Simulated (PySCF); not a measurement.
**C2H4 (ethylene): levels of theory compared**

We compute a comparison of 5 runs (HF/STO-3G, CAM-B3LYP/def2-TZVP, M06-2X/def2-TZVP, wB97X/def2-TZVP, SCS-MP2/def2-TZVP) of C2H4 (ethylene). Input form: a Python script.

Program for the calculation: PySCF 2.14.0.

1 further run of the same task is left out (set aside as unsound or not needed).

### Step 1. The structure to begin with

C2H4: 6 atoms, total charge 0, spin state singlet. SMILES: `C=C`. Geometry: relaxed at GFN2-xTB.

Bond lengths: C1–C2 1.316 Å, C1–H3 1.078 Å, C1–H4 1.078 Å, C2–H5 1.078 Å, C2–H6 1.078 Å. Angles: C1–C2–H5 122.0°, C1–C2–H6 122.0°, C2–C1–H3 122.0°, C2–C1–H4 122.0°, H5–C2–H6 116.0°, H3–C1–H4 116.0°.

### Step 2. The energy at HF/STO-3G (run 1)

geometry.xyz reads:

```xyz
6
C2H4
C     -0.086880    -0.636790    -0.142220
C      0.086650     0.636720     0.142160
H      0.031180    -1.409010     0.600400
H     -0.356240    -0.969850    -1.131230
H     -0.029250     1.409080    -0.600620
H      0.354540     0.969850     1.131520
```

input.py reads:

```python
from pyscf import gto, scf

molecule = gto.M(
    atom='geometry.xyz',
    basis='sto-3g',
    charge=0,
    max_memory=1860,
    verbose=3,
)

mf = scf.RHF(molecule)
mf.conv_tol = 1e-10
mf.kernel()
if not mf.converged:
    mf = mf.newton().run(mf.mo_coeff, mf.mo_occ)

etot = mf.e_tot
print(f'total energy: {etot:.8f} hartree')
```

The run is started by

```
OMP_NUM_THREADS=1 python input.py
```

Output:

```text
converged SCF energy = -77.073722368397
total energy: -77.07372237 hartree
```

Run time: 0.52 s. Hardware: 1 thread of Arm Neoverse V2, shared host; peak memory 0.1 GiB.

### Step 3. The energy at CAM-B3LYP/def2-TZVP (run 2)

calc.py reads:

```python
from pyscf import gto, dft

mol = gto.M(
    atom=[
    ('C', (-0.086880, -0.636790, -0.142220)),
    ('C', (0.086650, 0.636720, 0.142160)),
    ('H', (0.031180, -1.409010, 0.600400)),
    ('H', (-0.356240, -0.969850, -1.131230)),
    ('H', (-0.029250, 1.409080, -0.600620)),
    ('H', (0.354540, 0.969850, 1.131520)),
],
    spin=0,
    max_memory=1860,
    verbose=3,
    basis='def2-tzvp',
)

ks = dft.RKS(mol)
ks.xc = 'cam-b3lyp'
ks.grids.level = 5
ks.conv_tol = 1e-10
ks.kernel()
if not ks.converged:
    ks = ks.newton().run(ks.mo_coeff, ks.mo_occ)

energy = ks.e_tot
print('E(%s) = %.9f' % ('CAM-B3LYP', energy))
```

The run is started by

```
OMP_NUM_THREADS=1 python calc.py
```

Output:

```text
converged SCF energy = -78.5676892153901
E(CAM-B3LYP) = -78.567689215
```

Run time: 12 s. Hardware: 1 thread of Arm Neoverse V2, shared host; peak memory 0.41 GiB.

Run 3 isn't shown in full; the table further down has it.

### Step 4. The energy at wB97X/def2-TZVP (run 4)

input.py reads:

```python
from pyscf import gto, dft

mol = gto.Mole()
mol.atom = [
    ('C', (-0.086880, -0.636790, -0.142220)),
    ('C', (0.086650, 0.636720, 0.142160)),
    ('H', (0.031180, -1.409010, 0.600400)),
    ('H', (-0.356240, -0.969850, -1.131230)),
    ('H', (-0.029250, 1.409080, -0.600620)),
    ('H', (0.354540, 0.969850, 1.131520)),
]
mol.max_memory = 1860
mol.verbose = 3
mol.charge = 0
mol.basis = 'def2-tzvp'
mol.build()

ks = dft.RKS(mol)
ks.xc = 'wb97x'
ks.grids.level = 5
ks.conv_tol = 1e-10
ks.kernel()
if not ks.converged:
    ks = ks.newton().run(ks.mo_coeff, ks.mo_occ)

energy = ks.e_tot
print(f'total energy: {energy:.8f} hartree')
```

The run is started by

```
OMP_NUM_THREADS=1 python input.py
```

Output:

```text
converged SCF energy = -78.5904865664205
total energy: -78.59048657 hartree
```

Run time: 11 s. Hardware: 1 thread of Arm Neoverse V2, shared host; peak memory 0.41 GiB.

### Step 5. A single-point energy at SCS-MP2/def2-TZVP (run 5)

run.py reads:

```python
from pyscf import gto, scf, mp

mol = gto.Mole()
mol.atom = '''
C     -0.164179    -1.203359    -0.268757
C      0.163745     1.203226     0.268643
H      0.058922    -2.662643     1.134592
H     -0.673196    -1.832751    -2.137715
H     -0.055274     2.662775    -1.135007
H      0.669984     1.832751     2.138263
'''
mol.basis = 'def2-tzvp'
mol.verbose = 3
mol.max_memory = 1860
mol.unit = 'bohr'
mol.build()

mf = scf.RHF(mol)
mf.conv_tol = 1e-10
mf.kernel()
if not mf.converged:
    mf = mf.newton().run(mf.mo_coeff, mf.mo_occ)

pt = mp.MP2(mf, frozen=2).run()
e_tot = mf.e_tot + 1.2 * pt.e_corr_os + pt.e_corr_ss / 3
print('E = %.10f Eh' % e_tot)
```

The run is started by

```
OMP_NUM_THREADS=1 python run.py
```

Output:

```text
converged SCF energy = -78.0654602871116
E(RMP2) = -78.3883964402846  E_corr = -0.322936153173001
E(SCS-RMP2) = -78.392539304749  E_corr = -0.327079017637388
E = -78.3925393047 Eh
```

Wall time 1.4 s (1 thread of Arm Neoverse V2, shared host); peak memory 0.18 GiB.

### Step 6. Overview of the runs

| run | level | integration grid | frozen core orbitals | energy (Eh) | dipole moment (D) of the reference | HOMO energy (eV) | LUMO energy (eV) | wall time |
| --- | --- | --- | --- | --- | --- | --- | --- | --- |
| 1 | HF/STO-3G | – | – | -77.073722 | 0.00 | -9.03 | 8.82 | 0.52 s |
| 2 | CAM-B3LYP/def2-TZVP | 5 | – | -78.567689 | 0.00 | -9.31 | 1.32 | 12 s |
| 3 | M06-2X/def2-TZVP | 5 | – | -78.571850 | 0.00 | -9.18 | 1.12 | 19 s |
| 4 | wB97X/def2-TZVP | 5 | – | -78.590487 | 0.00 | -10.37 | 2.41 | 11 s |
| 5 | SCS-MP2/def2-TZVP | – | 2 | -78.392539 | 0.00 | -10.36 | 3.96 | 1.4 s |

### Step 7. Summary of results

```
                                          quantity         value
                               run 5: total energy  -78.39254 Eh
       run 5: dipole moment (Hartree–Fock density)        0.00 D
        run 5: HOMO energy (Hartree–Fock orbitals)     -10.36 eV
        run 5: LUMO energy (Hartree–Fock orbitals)       3.96 eV
      run 5: HOMO–LUMO gap (Hartree–Fock orbitals)      14.32 eV
run 5: correlation energy (2 core orbitals frozen)    -327.1 mEh
```

What this shows: Over runs 1, 2, 3, 4 the HOMO–LUMO gap runs from 10.30 eV (M06-2X/def2-TZVP) to 17.86 eV (HF/STO-3G). The two ends differ in method and basis. Totals of different functionals can't be ranked against each other. In run 1 the basis is minimal, so the values are rough. 
